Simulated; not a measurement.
## A rate constant, worked out

An elementary step of CH$_{2}$OS, singlet (CH₂OS ([O][CH][SH]) → CH₂OS ([OH][CH][S]); H–S broken or loosened, H–O formed or tightened). The start structure is the reactant molecule, and the electronic barrier above it is 1.371 eV by CCSD(T) at an estimated basis limit (MP2 extrapolated from triple and quadruple zeta, plus CCSD(T) − MP2 in triple zeta). Program: an electronic-structure code. Basis: def2-TZVPP and def2-QZVPP. Cores are frozen in the correlated methods. Extrapolation: Hartree–Fock as exp(−7.88 √X), correlation as X^−2.97. Harmonic wavenumbers at PBE0-D4/def2-TZVP, in cm⁻¹:

Start: 437, 438, 691, 949, 955, 1382, 1806, 2704, 2967.

Saddle: 1710i, 660, 904, 947, 1029, 1277, 1568, 1815, 3141.

(1) Work out the transition-state-theory rate constant at 400 K from these numbers alone (harmonic vibrations; rotation, path degeneracy and anharmonicity left out), and the Wigner tunnelling factor. Use 1 cm⁻¹ = 1.2398 × 10⁻⁴ eV and k_B = 8.617 × 10⁻⁵ eV/K.

T1 diagnostic: at most 0.023.

## Answers

(1) Zero-point energies, half the sums: start 12329/2 cm⁻¹ = 0.7643 eV; saddle, real modes only, 11341/2 cm⁻¹ = 0.7031 eV.
Barrier with zero-point energy: 1.371 + 0.7031 − 0.7643 = 1.3098 eV.
k_BT = 0.03447 eV, so the barrier is 38.00 k_BT.
Vibrational partition functions from the zero-point level, ln q = −Σ ln(1 − exp(−hν/k_BT)): start 0.626, saddle 0.211.
k = (k_BT/h) exp(ln q‡ − ln q) exp(−E0/k_BT), with log₁₀(k_BT/h in s⁻¹) = 12.92: log₁₀ k = 12.92 + (-0.415 − 38.00)/2.3026 = -3.76, so k ≈ 2 × 10^(-4) s⁻¹.
Wigner factor: 1 + (hν‡/k_BT)²/24 = 1 + (6.15)²/24 = 2.58, too large for this simple formula to be trusted. A change of 1 kcal/mol (0.043 eV) in the barrier would change k by a factor of 3.5 at this temperature.

Labels in which every atom is bracketed show which atoms are joined, not bond orders.

For scale, one of the runs: CCSD(T)/def2-TZVPP, 132 basis functions, launched by `dft run in.yaml --threads 2 --pin off --events-out ev --progress --plain --max-ram 4352MiB`. Hardware: 2 CPU threads of an Arm Neoverse V1, shared host. Wall time 9 s; peak host memory 0.66 GiB.
